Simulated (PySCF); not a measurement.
Fill in the blanks.

Compound: 2-oxetanone, C₃H₄O₂.
SMILES: `O=C1CCO1`

| property | level | value |
| --- | --- | --- |
| point group of the GFN2-xTB geometry | GFN2-xTB | Cs |
| rotational constants A, B, C of the GFN2-xTB geometry | GFN2-xTB | 12.634, 5.305, 3.922 GHz |
| dipole moment | PBE0/def2-SVPD | 4.30 D |
| HOMO energy | PBE0/def2-SVPD | -8.34 eV |
| LUMO energy | PBE0/def2-SVPD | 0.00 eV |
| lowest singlet excitation | TDDFT PBE0/def2-SVPD | 6.02 eV (206 nm, f = 0.001) |
| strongest line among the 8 lowest singlet transitions | TDDFT PBE0/def2-SVPD | S7 at 8.75 eV (142 nm, f = 0.069) |
| lowest triplet excitation (Tamm–Dancoff) | TDA PBE0/def2-SVPD | 5.47 eV |
| static isotropic polarisability | PBE0/def2-SVPD | ? |
| electronic spatial extent ⟨r²⟩ about the centre of nuclear charge | PBE0/def2-SVPD | 334 bohr² |
| 13C chemical shifts (computed TMS as zero) by class | GIAO PBE0/pcSseg-1 | ? |
| 1H chemical shifts (computed TMS as zero) by class | GIAO PBE0/pcSseg-1 | 4.19 (2 H), 3.38 (2 H) ppm |
| isotropic shieldings of nuclei other than C and H, by class | GIAO PBE0/pcSseg-1 | -102 (1 O), 45 (1 O) ppm |
| largest of the computed one-bond spin–spin couplings (means over like bonds) | B3LYP/pcJ-1 | 13C–1H +160.7 (×2), 13C–1H +146.8 (×2), 13C–13C +43.6, 13C–13C +31.1, 17O–13C +30.1, 17O–13C +25.1, 17O–13C +13.0 Hz |
| core binding energies | ΔSCF SCAN, pcX-2 on the ionised atom, pcseg-1 elsewhere, spin-free X2C | ? |

The electronic properties come from PySCF, for the isolated species, density fitting.

Problem. What is the static isotropic polarisability?

Solution. 40.3 au.

Problem. The 13C chemical shifts (computed TMS as zero) by class?

Solution. 171.1 (1 C), 58.9 (1 C), 42.2 (1 C) ppm.

Problem. Give the core binding energies.

Solution. C1s 291.8, C1s 293.1, C1s 294.9, O1s 538.1, O1s 539.5 eV.

 The 8 singlets span 6.02 to 8.80 eV, and their oscillator strengths add up to 0.19. No computed singlet falls in the visible range (750 to 380 nm, 1.65 to 3.26 eV); S1 lies 2.76 eV above its blue end.

Run times: 4 timed runs behind this (inputs of 9 atoms) needed 6 to 20 s of wall time each, on one thread (processor not recorded). Of these: PBE0/pcSseg-1 NMR shielding, 6 s; TDDFT PBE0/def2-SVPD, 9.2 s; B3LYP/pcJ-1 indirect spin-spin coupling, 17 s. The times give a sense of scale, and aren't a controlled comparison.
